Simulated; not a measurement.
Relative stability

The two ends of one reaction step of C$_{3}$H$_{7}$F, closed shell (PBE0-D4/def2-TZVP).

A:

```xyz
11
angstrom
F -1.7395 0.0720 -0.3414
C -0.3727 -0.2078 -0.3895
H -0.2278 -0.8519 -1.2649
C 0.0016 -0.9505 0.8683
C 0.3693 1.0919 -0.5735
H 1.4407 0.9053 -0.6771
H 0.0211 1.6089 -1.4690
H 0.2133 1.7440 0.2892
H -0.1606 -0.3190 1.7450
H -0.6004 -1.8544 0.9734
H 1.0549 -1.2386 0.8394
```

B:

```xyz
11
angstrom
F -2.2293 1.2809 0.1935
C 0.2625 -0.3269 -0.5277
H -0.1161 -0.8494 -1.4046
C 0.2631 -1.0944 0.7474
C 0.6796 0.9292 -0.6672
H 1.0759 1.4897 0.1744
H 0.6615 1.4287 -1.6290
H -1.3742 1.0614 -0.1151
H 0.6524 -0.4990 1.5748
H -0.7485 -1.4229 1.0027
H 0.8732 -1.9975 0.6508
```

Computed with an electronic-structure code (basis: def2-TZVPP); correlated methods freeze the cores. B3LYP uses VWN-RPA correlation.

Question: Which structure is lower at CCSD(T), and by how much? (To be estimated.)

Answer: By the calculation: A, by 52.6 kJ/mol (electronic energy, against the other). By their contacts, A is C₃H₇F (CC(C)F) and B is a complex of C₃H₆ (C=CC) + HF.

All methods give the same order:

```json
{"method": "SPW92", "E(B) − E(A) (kJ/mol)": "77.0"}
{"method": "PBE-D4", "E(B) − E(A) (kJ/mol)": "54.9"}
{"method": "BLYP-D4", "E(B) − E(A) (kJ/mol)": "41.5"}
{"method": "r2SCAN-D4", "E(B) − E(A) (kJ/mol)": "64.1"}
{"method": "B97M-V", "E(B) − E(A) (kJ/mol)": "65.8"}
{"method": "PBE0-D4", "E(B) − E(A) (kJ/mol)": "64.5"}
{"method": "B3LYP-D4", "E(B) − E(A) (kJ/mol)": "51.4"}
{"method": "r2SCAN0-D4", "E(B) − E(A) (kJ/mol)": "68.9"}
{"method": "BHLYP-D4", "E(B) − E(A) (kJ/mol)": "63.5"}
{"method": "CAM-B3LYP-D4", "E(B) − E(A) (kJ/mol)": "63.7"}
{"method": "wB97X-V", "E(B) − E(A) (kJ/mol)": "72.4"}
{"method": "wB97M-V", "E(B) − E(A) (kJ/mol)": "61.3"}
{"method": "B2PLYP", "E(B) − E(A) (kJ/mol)": "52.3"}
{"method": "PBE-QIDH", "E(B) − E(A) (kJ/mol)": "66.8"}
{"method": "RPA on PBE", "E(B) − E(A) (kJ/mol)": "57.6"}
{"method": "HF", "E(B) − E(A) (kJ/mol)": "63.6"}
{"method": "MP2", "E(B) − E(A) (kJ/mol)": "50.1"}
{"method": "CCSD", "E(B) − E(A) (kJ/mol)": "56.2"}
{"method": "CCSD(T)", "E(B) − E(A) (kJ/mol)": "52.6"}
```

T1 diagnostic: at most 0.010.

For scale, one of the runs: CCSD(T)/def2-TZVPP, 222 basis functions, launched by `dft run in.yaml --threads 4 --pin off --events-out ev --progress --plain --max-ram 9574MiB`. Hardware: 4 CPU threads of an Intel Xeon 6975P-C, shared host. Wall time 21 s; peak host memory 4.2 GiB.
